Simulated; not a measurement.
in.yaml

```yaml
crystal:
  periodic: [false, false, false]
  atoms:
    - {symbol: Mo, position_ang: [-0.333959, 0.002533, 0.002379]}
    - {symbol: N, position_ang: [1.818840, -0.013794, -0.012958]}
    - {symbol: H, position_ang: [2.163587, -0.972869, -0.010605]}
    - {symbol: H, position_ang: [2.180347, 0.465904, 0.810379]}
    - {symbol: H, position_ang: [2.168482, 0.457576, -0.846169]}
basis:
  gaussian: {orbitals: def2-SVP}
magnetization: {spin_polarized: false, initial_magnetization: 2}
correlation: {method: ccsdt_q, electrons: outside_noble_gas}
```

```sh
$ dft run in.yaml --threads 2 --pin off --events-out ev --progress --plain --max-ram 24576MiB --backend cuda --devices 0, --max-vram 18GiB
```

Output:

```
1136 factors; integrals over basis functions are off by at most 1.5e-7 eV
mean field evaluation 1: about -3359.7711 eV, gradient 2.3e1 eV
mean field evaluation 2: about -3359.8394 eV, gradient 2.3e1 eV
mean field evaluation 4: about -3361.6958 eV, gradient 3.4e0 eV
mean field evaluation 8: about -3361.9133 eV, gradient 1.2e0 eV
mean field evaluation 16: about -3362.1980 eV, gradient 3.5e-1 eV
mean field evaluation 32: about -3362.2202 eV, gradient 2.3e-2 eV
mean field evaluation 64: about -3361.4602 eV, gradient 3.8e-1 eV
mean field evaluation 96: about -3362.2204 eV, gradient 4.8e-2 eV
mean field evaluation 128: about -3362.2194 eV, gradient 4.0e-2 eV
mean field evaluation 160: about -3359.7711 eV, gradient 2.3e1 eV
...
cycle 290  -9.22554484 eV  change    3.9e-6 eV  update   1.6e-4
cycle 291  -9.22554453 eV  change    3.1e-7 eV  update   1.6e-4
cycle 292  -9.22553953 eV  change    5.0e-6 eV  update   1.6e-4
cycle 293  -9.22553483 eV  change    4.7e-6 eV  update   1.6e-4
cycle 294  -9.22553844 eV  change   -3.6e-6 eV  update   1.6e-4
cycle 295  -9.22553428 eV  change    4.2e-6 eV  update   1.6e-4
cycle 296  -9.22553765 eV  change   -3.4e-6 eV  update   1.6e-4
cycle 297  -9.22555377 eV  change   -1.6e-5 eV  update   1.6e-4
cycle 298  -9.22555520 eV  change   -1.4e-6 eV  update   1.5e-4
cycle 299  -9.22554474 eV  change    1.0e-5 eV  update   1.6e-4
Error: not converged in 300 cycles: update norm 3.260e-4, energy change -1.371e-6 eV, smallest ratio of the change in the update to the step in singles and doubles: 8.2e-3
```

The run gave no result to rely on (not converged).

Ran on 2 threads of AMD EPYC 7R13 with a shared H100 80 GB, shared host: 2.2 min wall, 1 GiB peak host memory.
